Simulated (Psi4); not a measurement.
**C3H3NO (isoxazole) at DSD-PBEP86/def2-SVP (density fitting for correlation)**

What is the energy change on altering one bond length of C3H3NO (isoxazole) at DSD-PBEP86/def2-SVP (density fitting for correlation)? The job is set up through a Python script.

The calculation is run with Psi4 1.11.

## Step 1: Starting point

The species is C3H3NO (8 atoms), meant as a singlet with charge 0. As SMILES, `c1cnoc1`. The shape is that of a PBE0-D4/def2-TZVP optimisation.

Bond lengths: C1–C2 1.416 Å, C2–N3 1.302 Å, N3–O4 1.373 Å, C1–C5 1.352 Å, O4–C5 1.333 Å, C1–H6 1.076 Å, C2–H7 1.080 Å, C5–H8 1.079 Å. Some angles: C1–C2–N3 112.0°, C2–C1–C5 102.7°, C2–N3–O4 105.7°, N3–O4–C5 109.2°, C1–C5–O4 110.4°, C1–C2–H7 129.0°, N3–C2–H7 119.0°, C2–C1–H6 128.9°, C5–C1–H6 128.4°, C1–C5–H8 133.5°.

## Step 2: The energy at DSD-PBEP86/def2-SVP (density fitting for correlation)

The input, c3h3no.xyz:

```xyz
8
C3H3NO
C     -0.448560     0.323920     0.550530
C      0.930390     0.004240     0.565420
N      1.319760    -0.531700    -0.555820
O      0.201800    -0.582400    -1.350410
C     -0.833500    -0.073710    -0.683040
H     -1.046700     0.771910     1.325180
H      1.652480     0.146850     1.356160
H     -1.775670    -0.059120    -1.208020
```

The input, job.py:

```python
import psi4

psi4.set_memory('2200 MB')
psi4.set_num_threads(1)
psi4.core.set_output_file('output.dat', False)

with open('c3h3no.xyz') as f:
    atoms = ''.join(f.readlines()[2:])
m = psi4.geometry('0 1\n' + atoms + 'symmetry c1')

options = {'reference': 'rks', 'puream': True, 'e_convergence': 1e-09, 'd_convergence': 1e-08, 'scf_type': 'pk', 'dft_radial_points': 99, 'dft_spherical_points': 590, 'num_frozen_docc': 5}
psi4.set_options(options)

result = psi4.energy("dsd-pbep86/def2-SVP")
print(f'dsd-pbep86/def2-SVP energy: {result:.10f} Eh')
```

Command:

```bash
$ python job.py
```

output.dat:

```text
[...]
  Running in c1 symmetry.
[...]
  Nuclear repulsion =  163.234937886491196
[...]
  Multiplicity = 1
[...]
  Nalpha       = 18
  Nbeta        = 18
[...]
    Number of basis functions: 85
[...]
   @RKS iter   1:  -244.88636487305959   -2.35539e-01   4.22492e-03 DIIS/ADIIS
[...]
   @RKS iter  13:  -244.96105274461337   -1.03171e-11   9.22994e-09 DIIS
[...]
    Orbital Energies [Eh]
    ---------------------
    Doubly Occupied:
       1A    -20.154231     2A    -15.186997     3A    -10.948947
       4A    -10.912380     5A    -10.881303     6A     -1.389088
       7A     -1.066596     8A     -0.984970     9A     -0.776429
      10A     -0.742935    11A     -0.688585    12A     -0.611063
      13A     -0.575117    14A     -0.540695    15A     -0.520250
      16A     -0.426993    17A     -0.397296    18A     -0.348553
[...]
  @RKS Final Energy:  -244.96105274461337
   => Energetics <=
    Nuclear Repulsion Energy =            163.2349378864911955
    One-Electron Energy =                -655.3992730763387726
    Two-Electron Energy =                 256.5508767478212349
    DFT Exchange-Correlation Energy =      -9.3475943025870407
    Empirical Dispersion Energy =           0.0000000000000000
    VV10 Nonlocal Energy =                  0.0000000000000000
    Total Energy =                       -244.9610527446133688
[...]
 Multipole Moments:
 ------------------------------------------------------------------------------------
     Multipole            Electronic (a.u.)      Nuclear  (a.u.)        Total (a.u.)
 ------------------------------------------------------------------------------------
 L = 1.  Multiply by 2.5417464519 to convert [e a0] to [Debye]
 Dipole X            :          0.8687747           -1.7646053           -0.8958306
 Dipole Y            :         -0.8251162            1.3282206            0.5031044
 Dipole Z            :         -1.5656504            2.3020241            0.7363737
 Magnitude           :                                                    1.2640699
[...]
```

Standard output:

```text
dsd-pbep86/def2-SVP energy: -245.3509452581 Eh
```

It took 21 s on 1 thread of Intel Xeon Platinum 8259CL at 2.50GHz (Skylake/Cascade Lake), shared host; peak memory 1.3 GiB.

## Step 3: The distorted shape, same level

The input, run.py:

```python
import psi4

psi4.set_memory(2200000000)
psi4.set_num_threads(1)
psi4.core.set_output_file('run.log', False)

mol = psi4.geometry("""
0 1
C
C 1 1.415599
N 2 1.302313 1 112.0318
O 3 1.372508 2 105.67061 1 -0.0
C 4 1.332664 3 109.19404 2 -0.00106
H 1 1.076359 5 128.37659 4 179.9989
H 2 1.9445 3 118.99135 4 179.99824
H 5 1.078657 4 116.10387 3 179.99825
symmetry c1
no_reorient
no_com
""")

psi4.set_options({
    'basis': 'def2-SVP',
    'reference': 'rks',
    'puream': True,
    'e_convergence': 1e-09,
    'd_convergence': 1e-08,
    'scf_type': 'pk',
    'dft_radial_points': 99,
    'dft_spherical_points': 590,
    'num_frozen_docc': 5,
})

E = psi4.energy('dsd-pbep86')
print(f'total energy {E:.8f} hartree = {E * 27.211386:.5f} eV')
```

Command:

```bash
$ python run.py
```

run.log:

```text
[...]
  Running in c1 symmetry.
[...]
  Nuclear repulsion =  160.535865169722399
[...]
  Multiplicity = 1
[...]
  Nalpha       = 18
  Nbeta        = 18
[...]
    Number of basis functions: 85
[...]
   @RKS iter   1:  -244.70055872567991   -3.29768e-01   4.59435e-03 ADIIS/DIIS
[...]
   @RKS iter  14:  -244.80828176176271   -1.36424e-12   3.64482e-09 DIIS
[...]
    Orbital Energies [Eh]
    ---------------------
    Doubly Occupied:
       1A    -20.164160     2A    -15.195355     3A    -10.965486
       4A    -10.957316     5A    -10.892971     6A     -1.398329
       7A     -1.070723     8A     -0.993572     9A     -0.778157
      10A     -0.727437    11A     -0.673458    12A     -0.619452
      13A     -0.574985    14A     -0.530383    15A     -0.446221
      16A     -0.405105    17A     -0.396082    18A     -0.355731
[...]
  @RKS Final Energy:  -244.80828176176271
   => Energetics <=
    Nuclear Repulsion Energy =            160.5358651697223991
    One-Electron Energy =                -649.7485509659780973
    Two-Electron Energy =                 253.6973703876259378
    DFT Exchange-Correlation Energy =      -9.2929663531329680
    Empirical Dispersion Energy =           0.0000000000000000
    VV10 Nonlocal Energy =                  0.0000000000000000
    Total Energy =                       -244.8082817617627143
[...]
 Multipole Moments:
 ------------------------------------------------------------------------------------
     Multipole            Electronic (a.u.)      Nuclear  (a.u.)        Total (a.u.)
 ------------------------------------------------------------------------------------
 L = 1.  Multiply by 2.5417464519 to convert [e a0] to [Debye]
 Dipole X            :          0.0000166           -0.0000260           -0.0000095
 Dipole Y            :         -2.3991904            3.0919325            0.6927421
 Dipole Z            :          0.4301712           -1.5073890           -1.0772178
 Magnitude           :                                                    1.2807380
[...]
```

Standard output:

```text
total energy -245.21138195 hartree = -6672.54157 eV
```

It took 20 s on 1 thread of Intel Xeon Platinum 8259CL at 2.50GHz (Skylake/Cascade Lake), shared host; peak memory 1.2 GiB.

## Step 4: What came out

Level: DSD-PBEP86/def2-SVP (density fitting for correlation), 5 core orbitals frozen.

| quantity | value |
| --- | --- |
| first shape: total energy | -245.35095 Eh |
| first shape: HOMO energy (SCF part's orbitals) | -9.48 eV |
| first shape: LUMO energy (SCF part's orbitals) | 1.95 eV |
| first shape: HOMO–LUMO gap (SCF part's orbitals) | 11.44 eV |
| distorted shape: total energy | -245.21138 Eh |
| distorted shape: HOMO energy (SCF part's orbitals) | -9.68 eV |
| distorted shape: LUMO energy (SCF part's orbitals) | -0.42 eV |
| distorted shape: HOMO–LUMO gap (SCF part's orbitals) | 9.26 eV |
| energy change with the C2–H7 bond stretched from 1.080 to 1.944 Å | 3.798 eV |

With the C2–H7 bond stretched from 1.080 to 1.944 Å the energy rises by 3.80 eV (366 kJ/mol). The first shape isn't relaxed at this level, so the change isn't measured from a minimum. A restricted reference can't describe the breaking bond well at this length.
